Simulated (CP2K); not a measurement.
# GFN1-xTB run of C2HF2 (SMILES [CH]=C(F)F)

What is the vertical ionisation energy of C2HF2 at GFN1-xTB? 

The calculation is run with CP2K 2026.2.

5 further runs of the same task are left out: 3 that didn't finish, 2 set aside as unsound or not needed.

## Step 1: The molecule

C2HF2 has 5 atoms, charge 0, and is taken as a doublet. SMILES: `[CH]=C(F)F`. The shape is that of a PBE0-D4/def2-TZVP optimisation.

Bond lengths: C1–C2 1.301 Å, C2–F3 1.313 Å, C2–F4 1.320 Å, C1–H5 1.072 Å. Angles: C1–C2–F3 125.0°, C1–C2–F4 125.4°, F3–C2–F4 109.6°, C2–C1–H5 140.6°.

## Step 2: A single-point energy at GFN1-xTB

molecule.inp

```
&GLOBAL
    PROJECT_NAME molecule
    RUN_TYPE ENERGY
    PRINT_LEVEL MEDIUM
&END GLOBAL
&FORCE_EVAL
    METHOD Quickstep
    &DFT
        CHARGE 0
        MULTIPLICITY 2
        SPIN_POLARIZED T
        &QS
            METHOD XTB
            EPS_DEFAULT 1.0E-10
            &XTB
                GFN_TYPE 1
                CHECK_ATOMIC_CHARGES F
            &END XTB
        &END QS
        &POISSON
            PERIODIC NONE
            POISSON_SOLVER ANALYTIC
        &END POISSON
        &SCF
            SCF_GUESS ATOMIC
            EPS_SCF 1.0E-06
            MAX_SCF 100
            ADDED_MOS 8
            &DIAGONALIZATION
                ALGORITHM STANDARD
            &END DIAGONALIZATION
            &MIXING
                METHOD BROYDEN_MIXING
                ALPHA 0.4
                NBUFFER 8
            &END MIXING
            &SMEAR ON
                METHOD FERMI_DIRAC
                ELECTRONIC_TEMPERATURE [K] 300
                FIXED_MAGNETIC_MOMENT 1.0
            &END SMEAR
        &END SCF
        &PRINT
            &MOMENTS
                PERIODIC F
                REFERENCE COM
                MAX_MOMENT 1
            &END MOMENTS
            &MO ON
                ENERGIES T
                OCCUPATION_NUMBERS T
                NDIGITS 6
                &EACH
                    QS_SCF 0
                &END EACH
                ADD_LAST NUMERIC
            &END MO
            &HIRSHFELD OFF
            &END HIRSHFELD
        &END PRINT
    &END DFT
    &SUBSYS
        &CELL
            ABC [angstrom] 11.7 12.9 11.5
            PERIODIC NONE
        &END CELL
        &COORD
            SCALED T
            C    0.48018803   0.55946124   0.48265652
            C    0.49658120   0.46032946   0.49478696
            F    0.57181197   0.41803488   0.56503913
            F    0.44049573   0.38691085   0.43870870
            H    0.42818803   0.61308915   0.43496087
        &END COORD
    &END SUBSYS
&END FORCE_EVAL
```

Launch:

```console
$ OMP_NUM_THREADS=1 cp2k.psmp molecule.inp > molecule.out
```

The program printed:

```text
CP2K| version string:                                       CP2K version 2026.2
 CP2K| Input file name                                              molecule.inp

 GLOBAL| Basis set file name                                           BASIS_SET
 GLOBAL| Potential file name                                           POTENTIAL
 GLOBAL| Coordinate file name                                      __STD_INPUT__
 GLOBAL| Method name                                                        CP2K
 GLOBAL| Project name                                                   molecule
 GLOBAL| Run type                                                         ENERGY
 GLOBAL| FFT library                                                       FFTW3
 GLOBAL| Diagonalization library                                       ScaLAPACK
 GLOBAL| Global print level                                               MEDIUM
 GLOBAL| Total number of message passing processes                             1
 GLOBAL| Number of threads for this process                                    1
 GLOBAL| CPU model name            Intel(R) Xeon(R) Platinum 8375C CPU @ 2.90GHz

 CELL| Volume [angstrom^3]:                                          1735.695000
 CELL| Vector a [angstrom]:      11.700     0.000     0.000   |a| =    11.700000
 CELL| Vector b [angstrom]:       0.000    12.900     0.000   |b| =    12.900000
 CELL| Vector c [angstrom]:       0.000     0.000    11.500   |c| =    11.500000
 CELL| Angle (b,c), alpha [degree]:                                    90.000000
 CELL| Angle (a,c), beta  [degree]:                                    90.000000
 CELL| Angle (a,b), gamma [degree]:                                    90.000000
 CELL| Numerically orthorhombic:                                             YES
 CELL| Periodicity                                                          NONE

 GENERATE|  Preliminary Number of Bonds generated:                             0
 GENERATE|  Achieved consistency in connectivity generation.

 *** WARNING in qs_environment.F:2191 :: More ADDED_MOs requested for beta ***
 *** spin than available.                                                  ***

 *** WARNING in qs_environment.F:2210 :: More added MOs requested than     ***
 *** available. The full set of unoccupied MOs will be used. Use           ***
 *** 'ADDED_MOS -1' to always use all available MOs and to get rid of this ***
 *** warning.                                                              ***

 xTB| Parameter file                                             xTB1_parameters
 xTB| Basis expansion STO-NG                                                   6
 xTB| Basis expansion STO-NG for Hydrogen                                      4
 xTB| Repulsive pair potential accuracy                               0.1000E-09
 xTB| Repulsive enhancement factor                                      0.000000
 xTB| Halogen interaction potential                                            T
 xTB| Halogen interaction potential cutoff radius                         20.000
 xTB| Nonbonded interactions                                                   F
 xTB| vdW potential type:                                              DFTD3(BJ)
 xTB| D3 Dispersion: Parameter                                         dftd3.dat
 xTB| Huckel constants ks kp kd                        1.850     2.250     2.000
 xTB| Huckel constants ksp k2sh                                  2.080     2.850
 xTB| Mataga-Nishimoto exponent                                            2.000
 xTB| Repulsion potential exponent                                         1.500
 xTB| Coordination number scaling kcn(s) kcn(p) kc     0.006    -0.003    -0.005
 xTB| Electronegativity scaling                                           -0.007
 xTB| Halogen potential scaling kxr kx2                          1.300     0.440
 xTB| SCC mixer:                                                       AUTO
 xTB| tblite accuracy:                                                 1.000E+00
 xTB| tblite SCC mixer damping:                                            0.400
 xTB| tblite SCC mixer iterations:                                           250
 xTB| tblite SCC mixer memory:                                               250
 xTB| tblite SCC mixer solver:                                         GVD
 xTB| tblite SCC mixer omega0:                                         1.000E-02
 xTB| tblite SCC mixer min weight:                                     1.000E+00
 xTB| tblite SCC mixer max weight:                                     1.000E+05
 xTB| tblite SCC mixer weight factor:                                  1.000E-02

 vdW POTENTIAL|                                                   Pair Potential
 vdW POTENTIAL|          DFT-D3 (Version 3.1)
 vdW POTENTIAL|          Potential Form: S. Grimme et al, JCP 132: 154104 (2010)
 vdW POTENTIAL|          BJ Damping: S. Grimme et al, JCC 32: 1456 (2011)
 vdW POTENTIAL|          Cutoff Radius [Bohr]:                             15.00
 vdW POTENTIAL|          s6 Scaling Factor:                               1.0000
 vdW POTENTIAL|          a1 Damping Factor:                               0.6300
 vdW POTENTIAL|          s8 Scaling Factor:                               2.4000
 vdW POTENTIAL|          a2 Damping Factor:                               5.0000
 vdW POTENTIAL|          Cutoff for CN calculation:                   0.1000E-05

 ATOMIC KIND INFORMATION

  1. Atomic kind: C                                     Number of atoms:       2

     Orbital Basis Set                                             Carbon_STO-6G

[... 122 lines left out ...]
  Step     Update method      Time    Convergence         Total energy    Change
[... 38 lines left out ...]
  *** SCF run converged in    36 steps ***

  Core Hamiltonian energy:                                    -15.03979573158449
  Repulsive potential energy:                                   0.09780800499464
  Electronic energy:                                            0.02948118755971
  DFTB3 3rd order energy:                                       0.00255001450707
  Dispersion energy:                                           -0.00080772613695
  Correction for halogen bonding:                               0.00000000000000
  Electronic entropic energy:                                  -0.00000000001632
  Fermi energy:                                                -0.36723773367536

  Total energy:                                               -14.91076425067634
  Total energy (extrapolated to T->0):                        -14.91076425066818

 MULLIKEN POPULATION ANALYSIS

 # Atom  Element  Kind  Atomic population (alpha,beta)   Net charge  Spin moment
      1   C          1           2.509789     1.614308    -0.124097     0.895481
      2   C          1           1.774162     1.751730     0.474108     0.022431
      3   F          2           3.616164     3.602825    -0.218989     0.013339
      4   F          2           3.636750     3.581674    -0.218424     0.055075
      5   H          3           0.463135     0.449462     0.087403     0.013673
 # Total charge and spin        12.000000    11.000000    -0.000000

 TB_DIPOLE| Dipole type                                             non-periodic
 TB_DIPOLE| Ref. Point [Bohr]      11.01365274      10.89144949      10.77445753
 TB_DIPOLE| Moment [a.u.]          -0.18058705       0.64229997      -0.14906440
 TB_DIPOLE| Moment [Debye]         -0.45900646       1.63256353      -0.37888388
 TB_DIPOLE| Derivative [a.u.]       0.00000000       0.00000000       0.00000000

 MO| ALPHA EIGENVALUES AND OCCUPATION NUMBERS
 MO|
 MO|  Index      Eigenvalue [a.u.]        Eigenvalue [eV]             Occupation
 MO|      1              -0.904216             -24.604968               1.000000
 MO|      2              -0.900425             -24.501798               1.000000
 MO|      3              -0.704989             -19.183728               1.000000
[... 14 lines of this table left out ...]
 MO|     18               0.704481              19.169915               0.000000
 MO| Sum:                                                              12.000000
 MO| E(Fermi):           -0.288085 a.u.         -7.839200 eV
 MO| Band gap:            0.170620 a.u.          4.642799 eV

 MO| BETA EIGENVALUES AND OCCUPATION NUMBERS
 MO|
 MO|  Index      Eigenvalue [a.u.]        Eigenvalue [eV]             Occupation
 MO|      1              -0.904216             -24.604968               1.000000
 MO|      2              -0.900425             -24.501798               1.000000
 MO|      3              -0.704989             -19.183728               1.000000
[... 14 lines of this table left out ...]
 MO|     18               0.704481              19.169915               0.000000
 MO| Sum:                                                              11.000000
 MO| E(Fermi):           -0.446390 a.u.        -12.146894 eV

 ENERGY| Total FORCE_EVAL ( QS ) energy [hartree]            -14.910764250676339

 MEMORY| Estimated peak process memory [MiB]                                 206

 -------------------------------------------------------------------------------
 ----                             MULTIGRID INFO                            ----
 -------------------------------------------------------------------------------
 total grid count     :          1640              cutoff [a.u.]            1.00

 -------------------------------------------------------------------------------
 -                                                                             -
 -                                T I M I N G                                  -
 -                                                                             -
 -------------------------------------------------------------------------------
 SUBROUTINE                       CALLS  ASD         SELF TIME        TOTAL TIME
                                MAXIMUM       AVERAGE  MAXIMUM  AVERAGE  MAXIMUM
 CP2K                                 1  1.0    0.009    0.009    0.291    0.291
 qs_energies                          1  2.0    0.000    0.000    0.153    0.153
 scf_env_do_scf                       1  3.0    0.000    0.000    0.147    0.147
 scf_env_do_scf_inner_loop           36  4.0    0.004    0.004    0.146    0.146
 qs_init_subsys                       1  2.0    0.003    0.003    0.126    0.126
 qs_scf_new_mos                      36  5.0    0.001    0.001    0.125    0.125
 qs_dispersion_pairpot_init           1  3.0    0.111    0.111    0.111    0.111
 calculate_dm_sparse                 74  6.0    0.001    0.001    0.077    0.077
 cp_dbcsr_plus_fm_fm_t               74  7.0    0.001    0.001    0.075    0.075
 dbcsr_multiply_generic              74  8.0    0.004    0.004    0.056    0.056
 make_m2s                           148  9.0    0.002    0.002    0.031    0.031
 eigensolver                         73  6.0    0.004    0.004    0.026    0.026
 dbcsr_complete_redistribute        221  8.3    0.008    0.008    0.022    0.022
 copy_dbcsr_to_fm                    74  6.0    0.001    0.001    0.020    0.020
 cp_fm_syevd                         73  7.0    0.000    0.000    0.017    0.017
 -------------------------------------------------------------------------------

 -------------------------------------------------------------------------------
```

Run time: 1.3 s. Hardware: 1 thread of Intel Xeon Platinum 8375C at 2.90GHz (Ice Lake), shared host; peak memory 0.2 GiB.

[end of part 1 of 2]
